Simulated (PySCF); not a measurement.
Compound: C3H7P.
Numbering: `[CH2:1]=[CH:2][PH:3][CH3:4]` (hydrogens: H5, H6 on C1; H7 on C2; H8 on P3; H9, H10, H11 on C4)

Computed by this run: PBE0-D3(BJ)/def2-SVP geometry optimisation, gas phase (PySCF 2.14.0); density fitting, grid level 1; the optimiser is geomeTRIC in internal coordinates, started from a GFN2-xTB structure with every atom displaced at random (about 0.01 Å).

Step 0: E = -12500.4001 eV
```
atom  x, y, z in Å  |  force x, y, z in eV/Å
C1      1.9793   -0.1826   -0.6215   -1.605   1.866   0.191
C2      0.9682   -0.3385    0.2382    0.334   0.436  -0.092
P3     -0.2778    0.9190    0.6909    0.777  -0.117   0.447
C4     -1.7407   -0.0187    0.1842   -1.559   0.271   1.277
H5      2.0746    0.7608   -1.1777    0.077  -0.128  -0.001
H6      2.6854   -0.9200   -0.8268    1.441  -1.583  -0.274
H7      0.8972   -1.2639    0.7949   -0.082  -0.525   0.298
H8     -0.1278    1.6694   -0.4886    0.029   0.394  -0.356
H9     -1.6553   -0.4576   -0.7795    0.118  -0.586  -1.251
H10    -2.6256    0.6564    0.1971    0.287  -0.210  -0.054
H11    -1.9712   -0.8120    0.9258    0.184   0.183  -0.186
```

Step 1: E = -12500.5345 eV
```
atom  x, y, z in Å  |  force x, y, z in eV/Å
C1      1.9802   -0.1663   -0.6362    0.503  -0.436  -0.192
C2      1.0055   -0.3271    0.2583   -0.265  -0.100   0.133
P3     -0.2714    0.8955    0.7093    0.023   0.054  -0.102
C4     -1.8046   -0.0182    0.1828    0.268  -0.091  -0.348
H5      2.0756    0.7361   -1.2461   -0.033   0.069  -0.022
H6      2.7418   -0.9543   -0.8066   -0.306   0.352   0.117
H7      0.9626   -1.2604    0.8422    0.043   0.095  -0.046
H8     -0.1165    1.7236   -0.4515   -0.034  -0.046   0.100
H9     -1.7186   -0.4580   -0.8299   -0.035   0.131   0.227
H10    -2.6593    0.6675    0.2147   -0.102   0.070   0.020
H11    -1.9890   -0.8260    0.9001   -0.062  -0.098   0.112
```

Problem. Estimate the geometry and energy of step 2. (The exact step hangs on the optimiser's Hessian estimate; all steps are aligned on step 1, rigid shifts and turns removed.)

Solution. E = -12500.5428 eV, largest force 0.098 eV/Å
```
atom  x, y, z in Å  |  force x, y, z in eV/Å
C1      1.9842   -0.1791   -0.6422    0.055   0.014  -0.020
C2      1.0012   -0.3324    0.2495   -0.034  -0.034   0.026
P3     -0.2697    0.8927    0.7066    0.023  -0.047  -0.046
C4     -1.8015   -0.0175    0.1795    0.027  -0.015  -0.024
H5      2.0625    0.7232   -1.2581    0.024  -0.007  -0.012
H6      2.7583   -0.9434   -0.7846   -0.083   0.051   0.015
H7      0.9692   -1.2547    0.8453    0.013   0.004   0.023
H8     -0.1261    1.7280   -0.4440    0.004   0.004   0.003
H9     -1.7242   -0.4410   -0.8330   -0.007   0.025   0.026
H10    -2.6585    0.6710    0.2245   -0.009  -0.012   0.013
H11    -1.9890   -0.8343    0.8935   -0.013   0.017  -0.005
```

The energy changes by -0.0083 eV. The first-order estimate −F·Δx gives -0.0162 eV and the mean of the old and new forces, exact on a quadratic surface, -0.0084 eV. The step makes an angle of 73° with the force vector and moves no atom by more than 0.030 Å.

The cost below is that of the whole optimisation. On an Arm Neoverse V1 with one thread, shared host with 32 logical CPUs at a one-minute load of 34, this took 16 s and 0.38 GiB of memory at its peak.
